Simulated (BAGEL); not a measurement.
# BH3O2 (SMILES OBO): HF/STO-6G (DCB, density fitting with svp-jkfit)

Aim: the energy difference between two shapes of BH3O2 at HF/STO-6G (DCB, density fitting with svp-jkfit), from 2 runs. 

The calculation is run with BAGEL 1.2.2.

11 further runs of the same task are left out: 5 that didn't finish, 6 set aside as unsound or not needed.

## Step 1: The structure to begin with

BH3O2 has 6 atoms, charge 0, and is taken as a singlet. As SMILES, `OBO`. Geometry: relaxed at PBE0-D4/def2-TZVP. This is one conformer, not always the lowest.

Bond lengths: O1–B2 1.356 Å, B2–O3 1.356 Å, O1–H4 0.958 Å, B2–H5 1.204 Å, O3–H6 0.958 Å. Angles: O1–B2–O3 116.8°, O1–B2–H5 121.6°, O3–B2–H5 121.6°, B2–O1–H4 112.7°, B2–O3–H6 112.7°.

## Step 2: The energy at HF/STO-6G (DCB, density fitting with svp-jkfit)

The input, input.json:

```json
{ "bagel": [

{
  "title": "molecule",
  "basis": "sto-6g.json",
  "df_basis": "svp-jkfit",
  "angstrom": true,
  "geometry": [
    { "atom": "O", "xyz": [   -1.176200,   -0.524500,   -0.251800 ] },
    { "atom": "B", "xyz": [    0.049500,    0.028100,   -0.072900 ] },
    { "atom": "O", "xyz": [    0.580600,   -0.053800,    1.172500 ] },
    { "atom": "H", "xyz": [   -1.494700,   -0.433500,   -1.150600 ] },
    { "atom": "H", "xyz": [    0.637800,    0.565600,   -0.976100 ] },
    { "atom": "H", "xyz": [    1.445200,    0.354100,    1.232800 ] }
  ]
},
{ "title": "hf" },
{ "title": "dhf", "gaunt": true, "breit": true }

]}
```

The basis set STO-6G is read from a file made from the Basis Set Exchange's data (not shown).

Launch:

```bash
$ BAGEL_NUM_THREADS=1 BAGEL input.json > input.out
```

Output:

```text
* using 1 threads per process

  ===============================================================
  ===============================================================

  *** Geometry ***

  { "atom" : "O", "xyz" : [     -2.222696,     -0.991161,     -0.475833 ] },
  { "atom" : "B", "xyz" : [      0.093541,      0.053101,     -0.137761 ] },
  { "atom" : "O", "xyz" : [      1.097175,     -0.101667,      2.215704 ] },
  { "atom" : "H", "xyz" : [     -2.824574,     -0.819196,     -2.174319 ] },
  { "atom" : "H", "xyz" : [      1.205267,      1.068829,     -1.844562 ] },
  { "atom" : "H", "xyz" : [      2.731032,      0.669152,      2.329654 ] },

  Number of auxiliary basis functions:      283

  Since a DF basis is specified, we compute 2- and 3-index integrals:
    o Being stored without compression. Storage requirement is 0.001 GB

  Number of basis functions:       18
  Number of electrons      :       24

    * METHOD: MOLECULE                             0.06

  *** RHF ***

  === Nuclear Repulsion ===
    66.7052445314

      * DIIS with orbital gradients will be used.

  === RHF iteration (sto-6g.json) ===
      0       -175.48459632          0.02863951           0.00
      1       -175.55775005          0.00862716           0.00
      2       -175.56393479          0.00136482           0.00
      3       -175.56419658          0.00007808           0.00
      4       -175.56419752          0.00001382           0.00
      5       -175.56419755          0.00000127           0.00
      6       -175.56419755          0.00000024           0.00
      7       -175.56419755          0.00000006           0.00
      8       -175.56419755          0.00000001           0.00
    * SCF iteration converged.

    * Permanent dipole moment:
           (   -0.406724,    -0.371541,     0.624604) a.u.

    * METHOD: HF                                   0.06

  *** Geometry (Relativistic) ***

  *** Dirac HF ***

  === Nuclear Repulsion ===
    66.7052445314

      * DIIS with orbital gradients will be used.

  === Dirac RHF iteration (sto-6g.json, RKB) ===
      0       -175.65914088          0.00010140           1.14
imaginary part of energy is nonzero!! Perhaps Fock is not Hermite for some reasons -1.710088993e-12
      1       -175.65914087          0.00000481           1.14
      2       -175.65914100          0.00000191           1.12
      3       -175.65914103          0.00000075           1.14
      4       -175.65914104          0.00000016           1.12
      5       -175.65914104          0.00000003           1.14
      6       -175.65914104          0.00000001           1.13
    * SCF iteration converged.

    * Permanent dipole moment: Dirac Hartree-Fock
           (   -0.406342,    -0.371192,     0.624017) a.u.

    * METHOD: DHF                                  9.52

  ===============================================================
```

It took 9.9 s on 1 thread of Arm Neoverse V1, shared host; peak memory 0.22 GiB.

## Step 3: The distorted shape at the same level

The input, job.json:

```json
{ "bagel": [

{
  "title": "molecule",
  "basis": "sto-6g.json",
  "df_basis": "svp-jkfit",
  "angstrom": true,
  "geometry": [
    { "atom": "O", "xyz": [   -1.128004,   -0.542178,   -0.245964 ] },
    { "atom": "B", "xyz": [    0.054570,    0.009250,   -0.044454 ] },
    { "atom": "O", "xyz": [    0.570798,   -0.073312,    1.162513 ] },
    { "atom": "H", "xyz": [   -1.495000,   -0.454147,   -1.174305 ] },
    { "atom": "H", "xyz": [    0.607819,    0.623938,   -0.996983 ] },
    { "atom": "H", "xyz": [    1.408952,    0.339311,    1.254059 ] }
  ]
},
{
  "title": "hf"
},
{
  "title": "dhf",
  "gaunt": true,
  "breit": true
}

]}
```

The basis set STO-6G is read from a file made from the Basis Set Exchange's data (not shown).

Launch:

```bash
$ BAGEL_NUM_THREADS=1 BAGEL job.json > job.out
```

Output:

```text
* using 1 threads per process

  ===============================================================
  ===============================================================

  *** Geometry ***

  { "atom" : "O", "xyz" : [     -2.131619,     -1.024568,     -0.464805 ] },
  { "atom" : "B", "xyz" : [      0.103122,      0.017480,     -0.084006 ] },
  { "atom" : "O", "xyz" : [      1.078652,     -0.138540,      2.196831 ] },
  { "atom" : "H", "xyz" : [     -2.825141,     -0.858213,     -2.219115 ] },
  { "atom" : "H", "xyz" : [      1.148611,      1.179072,     -1.884025 ] },
  { "atom" : "H", "xyz" : [      2.662533,      0.641205,      2.369828 ] },

  Number of auxiliary basis functions:      283

  Since a DF basis is specified, we compute 2- and 3-index integrals:
    o Being stored without compression. Storage requirement is 0.001 GB

  Number of basis functions:       18
  Number of electrons      :       24

    * METHOD: MOLECULE                             0.06

  *** RHF ***

  === Nuclear Repulsion ===
    67.7728149480

      * DIIS with orbital gradients will be used.

  === RHF iteration (sto-6g.json) ===
      0       -175.48296153          0.02729456           0.00
      1       -175.55032016          0.00772439           0.00
      2       -175.55551508          0.00134057           0.00
      3       -175.55577184          0.00009707           0.00
      4       -175.55577327          0.00002762           0.00
      5       -175.55577338          0.00000702           0.00
      6       -175.55577339          0.00000208           0.00
      7       -175.55577339          0.00000032           0.00
      8       -175.55577339          0.00000008           0.00
      9       -175.55577339          0.00000002           0.00
     10       -175.55577339          0.00000001           0.00
    * SCF iteration converged.

    * Permanent dipole moment:
           (   -0.380809,    -0.340021,     0.541904) a.u.

    * METHOD: HF                                   0.06

  *** Geometry (Relativistic) ***

  *** Dirac HF ***

  === Nuclear Repulsion ===
    67.7728149480

      * DIIS with orbital gradients will be used.

  === Dirac RHF iteration (sto-6g.json, RKB) ===
      0       -175.65067709          0.00010140           1.13
      1       -175.65067708          0.00000471           1.15
      2       -175.65067720          0.00000186           1.19
      3       -175.65067723          0.00000070           1.22
      4       -175.65067724          0.00000015           1.17
      5       -175.65067724          0.00000002           1.16
      6       -175.65067724          0.00000001           1.18
    * SCF iteration converged.

    * Permanent dipole moment: Dirac Hartree-Fock
           (   -0.380545,    -0.339754,     0.541362) a.u.

    * METHOD: DHF                                  9.85

  ===============================================================
```

Run time: 10 s. Hardware: 1 thread of Arm Neoverse V1, shared host; peak memory 0.22 GiB.

## Step 4: Summary of results

At HF/STO-6G (DCB, density fitting with svp-jkfit):

| quantity | value |
| --- | --- |
| first shape: total energy | -175.65914 Eh |
| first shape: dipole moment | 2.11 D |
| distorted shape: total energy | -175.65068 Eh |
| distorted shape: dipole moment | 1.89 D |
| energy change with the atoms displaced | 0.230 eV |

With the atoms displaced the energy rises by 0.23 eV (22.2 kJ/mol). The first shape isn't relaxed at this level, so the change isn't measured from a minimum. The minimal basis adds a large error of its own.
